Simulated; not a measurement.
## CCl: a test of scalar relativity, step by step

With the program, Python API.

At the Python prompt:
```pycon
>>> import dft as az
>>> import numpy as np
>>> XC = "pbe"
>>> GEOMETRY = """
... C     0.00000    0.00000    0.00000
... Cl    0.00000    0.00000    1.68000
... """
>>> geometry = az.Crystal.molecule()
>>> for line in GEOMETRY.strip().splitlines():
...     symbol, *xyz = line.split()
...     geometry = geometry.atom(symbol, [float(v) for v in xyz])
...
>>> job = (
...     geometry.calculation()
...     .functional(XC)
...     .spin("collinear", total=1)
...     .forces()
... )
>>> # a set contracted for a scalar-relativistic Hamiltonian goes with the relativistic run
>>> sets = {"none": "cc-pVTZ", "scalar": "cc-pVTZ-DK"}
>>> found = {kind: job.basis(gaussian=basis).pseudopotentials(relativity=kind).run(threads=1).report for kind, basis in sets.items()}
>>> for kind, each in found.items():
...     dipole = 4.803205 * np.linalg.norm(each["charge_distribution"]["dipole_moment_e_ang"])
...     print(f"{kind:7s} E = {each['free_energy_ev']:.4f} eV  dipole {dipole:.3f} D  largest force component {np.abs(each['forces_ev_ang']).max():.4f} eV/A")
...
none    E = -13549.4394 eV  dipole 1.456 D  largest force component 0.2276 eV/A
scalar  E = -13588.5725 eV  dipole 1.460 D  largest force component 0.2247 eV/A
>>> print(f"relativity lowers the total energy by {found['none']['free_energy_ev'] - found['scalar']['free_energy_ev']:.3f} eV")
relativity lowers the total energy by 39.133 eV
```

The total moves by -39.1 eV, nearly all in the cores, and the dipole from 1.46 to 1.46 D.

Reading the output:
- The settings weren't tested for convergence.
- The geometry is a force-field or estimated start, not a minimum of this method. The basis set changes with the Hamiltonian (a set recontracted for scalar relativity), and most of the change in the total lies in the cores.
- The run takes the species as open-shell (spin multiplicity 2), which needn't be its ground state.
- The spin state was assumed, and another may lie lower.

Cost: 3 timed runs behind this (inputs of 2 atoms) needed 1.1 to 2.7 s of wall time each, on one thread of Arm Neoverse V2. The hosts were shared with other jobs. The program was a development build.
